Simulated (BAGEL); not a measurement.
# UHF/3-21G (density fitting with qzvpp-jkfit) run of BNH2Cl (SMILES N[B]Cl)

What is the vertical ionisation energy of BNH2Cl at UHF/3-21G (density fitting with qzvpp-jkfit)? 

The results are computed with BAGEL 1.2.2.

2 further runs of the same task are left out: 1 that didn't finish, 1 set aside as unsound or not needed. Runs told in other sessions of the task aren't counted.

### 1 The structure to begin with

BNH2Cl: 5 atoms, total charge 0, spin state doublet. SMILES: `N[B]Cl`. The shape is that of a PBE0-D4/def2-TZVP optimisation. This is one conformer, not always the lowest.

Bond lengths: N1–B2 1.376 Å, B2–Cl3 1.746 Å, N1–H4 1.005 Å, N1–H5 1.010 Å. Angles: N1–B2–Cl3 124.3°, B2–N1–H4 122.3°, B2–N1–H5 123.4°, H4–N1–H5 114.3°.

### 2 A single-point energy at UHF/3-21G (density fitting with qzvpp-jkfit)

input.json

```json
{ "bagel" : [

{
  "title" : "molecule",
  "basis" : "3-21g",
  "df_basis" : "qzvpp-jkfit",
  "angstrom" : true,
  "geometry" : [
    { "atom" : "N", "xyz" : [      -0.334000,       0.412100,      -0.256700 ] },
    { "atom" : "B", "xyz" : [      -0.098400,      -0.544600,       0.704400 ] },
    { "atom" : "Cl", "xyz" : [       1.343200,      -1.526200,       0.784600 ] },
    { "atom" : "H", "xyz" : [      -1.176700,       0.959900,      -0.273100 ] },
    { "atom" : "H", "xyz" : [       0.315800,       0.625100,      -1.000600 ] }
  ]
},

{
  "title" : "uhf",
  "charge" : 0,
  "nopen" : 1
},

{
  "title" : "print",
  "file" : "orbitals.molden",
  "orbitals" : true
}

]}
```

Run with:

```sh
$ BAGEL_NUM_THREADS=1 BAGEL input.json > input.out
```

The program printed:

```text
* using 1 threads per process

  ===============================================================
  ===============================================================

  *** Geometry ***

  { "atom" : "N", "xyz" : [     -0.631169,      0.778756,     -0.485093 ] },
  { "atom" : "B", "xyz" : [     -0.185949,     -1.029145,      1.331123 ] },
  { "atom" : "Cl", "xyz" : [      2.538280,     -2.884100,      1.482679 ] },
  { "atom" : "H", "xyz" : [     -2.223641,      1.813948,     -0.516084 ] },
  { "atom" : "H", "xyz" : [      0.596776,      1.181268,     -1.890860 ] },

  Number of auxiliary basis functions:      316

  Since a DF basis is specified, we compute 2- and 3-index integrals:
    o Being stored without compression. Storage requirement is 0.003 GB

  Number of basis functions:       35
  Number of electrons      :       31

    * METHOD: MOLECULE                             0.07

  *** Open-shell HF ***

  === Nuclear Repulsion ===
    77.6180760985

      * DIIS with orbital gradients will be used.

  === UHF iteration (3-21g) ===
      0       -537.07952922          0.05610384           0.02
      1       -537.15579800          0.02816516           0.02
      2       -537.17111697          0.01551101           0.02
      3       -537.17622931          0.00170604           0.02
      4       -537.17690437          0.00050613           0.02
      5       -537.17700559          0.00017089           0.02
      6       -537.17704720          0.00004223           0.02
      7       -537.17705784          0.00002427           0.02
      8       -537.17706276          0.00001276           0.02
      9       -537.17706469          0.00000725           0.02
     10       -537.17706491          0.00000241           0.02
     11       -537.17706492          0.00000097           0.03
     12       -537.17706492          0.00000052           0.02
     13       -537.17706492          0.00000020           0.03
     14       -537.17706492          0.00000008           0.02
     15       -537.17706492          0.00000005           0.03
     16       -537.17706492          0.00000003           0.02
     17       -537.17706492          0.00000001           0.03
    * SCF iteration converged.

    * S^2 (UHF) is 0.7576

    * Permanent dipole moment:
           (    0.690272,    -1.055307,     0.735275) a.u.

    * METHOD: UHF                                  0.53

    * METHOD: PRINT                                0.00

  ===============================================================
```

Wall time 0.76 s (1 thread of Arm Neoverse V1, shared host).

### 3 The singlet cation, same level

calc.json

```json
{ "bagel" : [

{
  "title" : "molecule",
  "basis" : "3-21g",
  "df_basis" : "qzvpp-jkfit",
  "angstrom" : true,
  "geometry" : [
    { "atom" : "N", "xyz" : [   -0.334000,    0.412100,   -0.256700 ] },
    { "atom" : "B", "xyz" : [   -0.098400,   -0.544600,    0.704400 ] },
    { "atom" : "Cl", "xyz" : [    1.343200,   -1.526200,    0.784600 ] },
    { "atom" : "H", "xyz" : [   -1.176700,    0.959900,   -0.273100 ] },
    { "atom" : "H", "xyz" : [    0.315800,    0.625100,   -1.000600 ] }
  ]
},
{ "title" : "hf", "charge" : 1 },
{ "title" : "print", "file" : "orbitals.molden", "orbitals" : true }

]}
```

Run with:

```sh
$ BAGEL_NUM_THREADS=1 BAGEL calc.json > calc.out
```

The program printed:

```text
* using 1 threads per process

  ===============================================================
  ===============================================================

  *** Geometry ***

  { "atom" : "N", "xyz" : [     -0.631169,      0.778756,     -0.485093 ] },
  { "atom" : "B", "xyz" : [     -0.185949,     -1.029145,      1.331123 ] },
  { "atom" : "Cl", "xyz" : [      2.538280,     -2.884100,      1.482679 ] },
  { "atom" : "H", "xyz" : [     -2.223641,      1.813948,     -0.516084 ] },
  { "atom" : "H", "xyz" : [      0.596776,      1.181268,     -1.890860 ] },

  Number of auxiliary basis functions:      316

  Since a DF basis is specified, we compute 2- and 3-index integrals:
    o Being stored without compression. Storage requirement is 0.003 GB

  Number of basis functions:       35
  Number of electrons      :       31

    * METHOD: MOLECULE                             0.06

  *** RHF ***

  === Nuclear Repulsion ===
    77.6180760985

      * DIIS with orbital gradients will be used.

  === RHF iteration (3-21g) ===
      0       -536.75776622          0.02941888           0.01
      1       -536.84393259          0.01678909           0.01
      2       -536.86821451          0.00214903           0.01
      3       -536.86922988          0.00069250           0.01
      4       -536.86931014          0.00027218           0.01
      5       -536.86933077          0.00008109           0.01
      6       -536.86933261          0.00001884           0.01
      7       -536.86933273          0.00000454           0.01
      8       -536.86933274          0.00000155           0.01
      9       -536.86933274          0.00000069           0.01
     10       -536.86933274          0.00000026           0.01
     11       -536.86933274          0.00000010           0.01
     12       -536.86933274          0.00000003           0.01
     13       -536.86933274          0.00000001           0.01
     14       -536.86933274          0.00000000           0.01
    * SCF iteration converged.

    * Permanent dipole moment:
           (    1.717149,    -1.254100,     0.196791) a.u.

    * METHOD: HF                                   0.20

    * METHOD: PRINT                                0.00

  ===============================================================
```

Wall time 0.4 s (1 thread of Arm Neoverse V1, shared host).

### 4 Results

At UHF/3-21G (density fitting with qzvpp-jkfit):

```
                                          quantity          value
                      doublet BNH2Cl: total energy  -537.17706 Eh
                     doublet BNH2Cl: dipole moment         3.71 D
                              doublet BNH2Cl: ⟨S²⟩          0.758
                      singlet cation: total energy  -536.86933 Eh
                       singlet cation: HOMO energy      -18.77 eV
                       singlet cation: LUMO energy       -7.21 eV
                     singlet cation: HOMO–LUMO gap       11.57 eV
vertical ionisation energy (to the singlet cation)       8.374 eV
```

The vertical ionisation energy comes to 8.37 eV (193 kcal/mol).
